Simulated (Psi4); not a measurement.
**C3H3NS (thiazole): PBE0/6-31G(d) (spherical functions)**

What is the energy change on altering one bond length of C3H3NS (thiazole) at PBE0/6-31G* (spherical functions)? 

Program for the calculation: Psi4 1.11.

2 further runs of the same task are left out: 2 set aside as unsound or not needed.

## Step 1: The molecule

C3H3NS has 8 atoms, charge 0, and is taken as a singlet. As SMILES, `c1cscn1`. The shape is that of a PBE0-D4/def2-TZVP optimisation.

Bond lengths: C1–C2 1.361 Å, C2–S3 1.704 Å, S3–C4 1.716 Å, C1–N5 1.363 Å, C4–N5 1.296 Å, C1–H6 1.082 Å, C2–H7 1.079 Å, C4–H8 1.082 Å. Some angles: C1–C2–S3 109.5°, C2–C1–N5 115.8°, C2–S3–C4 89.4°, S3–C4–N5 115.0°, C1–N5–C4 110.4°, C1–C2–H7 128.7°, S3–C2–H7 121.8°, C2–C1–H6 124.8°, N5–C1–H6 119.4°, S3–C4–H8 121.0°.

## Step 2: The energy at PBE0/6-31G(d) (spherical functions)

run_ase.py

```python
import numpy as np
from ase.calculators.psi4 import Psi4
from ase import Atoms

a = Atoms(['C', 'C', 'S', 'C', 'N', 'H', 'H', 'H'], positions=[
    [-0.315900, 0.794600, 0.466600],
    [0.996500, 0.480400, 0.288700],
    [1.117900, -0.982000, -0.578300],
    [-0.594400, -1.067400, -0.640100],
    [-1.212700, -0.085900, -0.061700],
    [-0.675700, 1.673200, 0.985500],
    [1.870300, 1.021500, 0.615600],
    [-1.093800, -1.891400, -1.132100],
])
calc = Psi4(atoms=a, method='pbe0', basis='6-31G*', memory='1600MB', num_threads=1, charge=0, multiplicity=1, label='calc')
calc.psi4.set_options({'puream': True, 'e_convergence': 1e-09, 'd_convergence': 1e-08, 'scf_type': 'pk', 'dft_radial_points': 99, 'dft_spherical_points': 590})
a.calc = calc

print(f'energy: {a.get_potential_energy():.6f} eV')
```

Launch:

```bash
$ python run_ase.py
```

calc.dat:

```text
[...]
  Running in c1 symmetry.
[...]
  Nuclear repulsion =  206.486931293216486
[...]
  Multiplicity = 1
[...]
  Nalpha       = 22
  Nbeta        = 22
[...]
    Number of basis functions: 80
[...]
   @RKS iter   1:  -568.45641669285794    1.51542e-01   8.13664e-03 DIIS/ADIIS
[...]
   @RKS iter  13:  -568.69144396954675   -1.13687e-13   1.92060e-09 DIIS
[...]
    Orbital Energies [Eh]
    ---------------------
    Doubly Occupied:
       1A    -89.060053     2A    -14.399824     3A    -10.292081
       4A    -10.265206     5A    -10.262453     6A     -8.044048
       7A     -5.979872     8A     -5.976361     9A     -5.973839
      10A     -0.999861    11A     -0.830798    12A     -0.769089
      13A     -0.614757    14A     -0.592704    15A     -0.529213
      16A     -0.444575    17A     -0.432108    18A     -0.430573
      19A     -0.381799    20A     -0.299852    21A     -0.287556
      22A     -0.263452
[...]
  @RKS Final Energy:  -568.69144396954675
   => Energetics <=
    Nuclear Repulsion Energy =            206.4869312932164860
    One-Electron Energy =               -1189.3503752788860766
    Two-Electron Energy =                 451.8020127627351599
    DFT Exchange-Correlation Energy =     -37.6300127466123229
    Empirical Dispersion Energy =           0.0000000000000000
    VV10 Nonlocal Energy =                  0.0000000000000000
    Total Energy =                       -568.6914439695468673
[...]
 Multipole Moments:
 ------------------------------------------------------------------------------------
     Multipole            Electronic (a.u.)      Nuclear  (a.u.)        Total (a.u.)
 ------------------------------------------------------------------------------------
 L = 1.  Multiply by 2.5417464519 to convert [e a0] to [Debye]
 Dipole X            :          1.1215957           -0.5362918            0.5853039
 Dipole Y            :         -1.7014645            1.7049247            0.0034601
 Dipole Z            :         -1.0024833            1.0084070            0.0059237
 Magnitude           :                                                    0.5853441
[...]
```

Standard output:

```text
energy: -15474.882411 eV
```

Run time: 17 s. Hardware: 1 thread of Intel Xeon Platinum 8375C at 2.90GHz (Ice Lake), shared host; peak memory 0.77 GiB.

## Step 3: The distorted shape

job.inp

```
memory 1600 MB

molecule {
  0 1
  C     -0.136016     0.355340     0.207174
  C      1.176384     0.041140     0.029274
  S      1.297784    -1.421260    -0.837726
  C     -0.414516    -1.506660    -0.899526
  N     -1.032816    -0.525160    -0.321126
  H     -0.675700     1.673200     0.985500
  H      2.050184     0.582240     0.356174
  H     -0.913916    -2.330660    -1.391526
  symmetry c1
}

set puream true
set e_convergence 1e-09
set d_convergence 1e-08
set scf_type pk
set dft_radial_points 99
set dft_spherical_points 590

e, wfn = energy('pbe0/6-31G*', return_wfn=True)
oeprop(wfn, 'MULLIKEN_CHARGES', 'MAYER_INDICES', 'QUADRUPOLE', title='PBE0')
print_variables()
```

Launch:

```bash
$ psi4 job.inp job.out -n 1
```

job.out, shortened:

```text
[...]
  Running in c1 symmetry.
[...]
  Nuclear repulsion =  204.444067813760199
[...]
  Multiplicity = 1
[...]
  Nalpha       = 22
  Nbeta        = 22
[...]
    Number of basis functions: 80
[...]
   @RKS iter   1:  -568.34662438253258    9.31396e-02   8.46604e-03 ADIIS/DIIS
[...]
   @RKS iter  13:  -568.61069354564916   -1.36424e-12   2.40165e-09 DIIS
[...]
  @RKS Final Energy:  -568.61069354564916
   => Energetics <=
    Nuclear Repulsion Energy =            204.4440678137601992
    One-Electron Energy =               -1185.0873976914551804
    Two-Electron Energy =                 449.5548989583224397
    DFT Exchange-Correlation Energy =     -37.5222626262766141
    Empirical Dispersion Energy =           0.0000000000000000
    VV10 Nonlocal Energy =                  0.0000000000000000
    Total Energy =                       -568.6106935456491556
[...]
 Multipole Moments:
 ------------------------------------------------------------------------------------
     Multipole            Electronic (a.u.)      Nuclear  (a.u.)        Total (a.u.)
 ------------------------------------------------------------------------------------
 L = 1.  Multiply by 2.5417464519 to convert [e a0] to [Debye]
 Dipole X            :          1.3234718           -0.6988789            0.6245929
 Dipole Y            :         -2.2405694            2.1019474           -0.1386221
 Dipole Z            :         -1.3210150            1.2428878           -0.0781272
 Magnitude           :                                                    0.6445434
 L = 2.  Multiply by 1.3450342976 to convert [e a0^2] to [Debye ang]
 Quadrupole XX       :       -178.6513558          150.6893858          -27.9619700
 Quadrupole XY       :         24.7956883          -22.8877794            1.9079089
[...]
  Mulliken Charges: (a.u.)
   Center  Symbol    Alpha    Beta     Spin     Total
       1     C     2.95186  2.95186  0.00000  0.09627
       2     C     3.21641  3.21641  0.00000 -0.43282
       3     S     7.84352  7.84352  0.00000  0.31296
       4     C     3.09845  3.09845  0.00000 -0.19689
       5     N     3.66054  3.66054  0.00000 -0.32109
       6     H     0.45494  0.45494  0.00000  0.09011
       7     H     0.38645  0.38645  0.00000  0.22711
       8     H     0.38783  0.38783  0.00000  0.22434
   Total alpha = 22.00000, Total beta = 22.00000, Total charge =  0.00000
[...]
```

It took 17 s on 1 thread of Intel Xeon Platinum 8375C at 2.90GHz (Ice Lake), shared host; peak memory 0.75 GiB.

## Step 4: Summary of results

At PBE0/6-31G* (spherical functions):

```
                                                         quantity          value
                                        first shape: total energy  -568.69144 Eh
                                       first shape: dipole moment         1.49 D
                                         first shape: HOMO energy       -7.17 eV
                                         first shape: LUMO energy       -0.50 eV
                                       first shape: HOMO–LUMO gap        6.67 eV
                                    distorted shape: total energy  -568.61069 Eh
                                   distorted shape: dipole moment         1.64 D
                                     distorted shape: HOMO energy       -7.27 eV
                                     distorted shape: LUMO energy       -0.62 eV
                                   distorted shape: HOMO–LUMO gap        6.66 eV
energy change with the C1–H6 bond stretched from 1.082 to 1.623 Å       2.197 eV
```

With the C1–H6 bond stretched from 1.082 to 1.623 Å the energy rises by 2.20 eV (51 kcal/mol). The first shape isn't relaxed at this level, so the change isn't measured from a minimum. Mulliken charges (distorted shape) run from -0.43 on C2 to +0.31 on S3; they depend strongly on the basis.
